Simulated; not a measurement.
Species: CHO, net charge 0, doublet state. It need not be the lowest isomer of its formula. 
Geometry from a B3LYP-D3(BJ)/def2-TZVP optimisation:
SMILES: [CH][O]
```xyz
3

C     -0.0532    -0.0464    -0.5816
O     -0.0624     0.0024     0.5892
H      0.8184     0.2590    -1.2239
```
Charge 0, spin multiplicity 2.

Property: vertical electron affinity (to the singlet state of charge -1; a negative value means that the extra electron is unbound and the number depends on the basis; each state is the SCF solution reached for its spin; for the singlet the Hartree-Fock reference is unstable and T1 is 0.020), in eV. Correlated levels leave the core frozen unless marked. Open shells are spin-unrestricted. No spin-orbit coupling. No relativistic terms. Anions need diffuse functions: aug- sets have them; def2-D sets add few. CBS(X,Y): correlation extrapolated as X^-3; Hartree-Fock from the larger set. The bracket is a focal-point correction in the basis named.

```tsv
level	program	vertical electron affinity (eV)
wB97M-V/def2-TZVPD	unnamed code	-0.24
wB97X/def2-TZVPD	unnamed code	-0.29
CCSD/def2-SVPD	unnamed code	-0.65
CCSD/aug-cc-pVQZ	unnamed code	-0.23
CCSD(T)/aug-cc-pVTZ	unnamed code	-0.22
RI-MP2/CBS(def2-TZVPPD,def2-QZVPPD)+[CCSD(T)-MP2]/def2-TZVPPD	unnamed code	-0.23
CCSD(T)/CBS(aug-cc-pVTZ,aug-cc-pVQZ)	unnamed code	-0.14
```
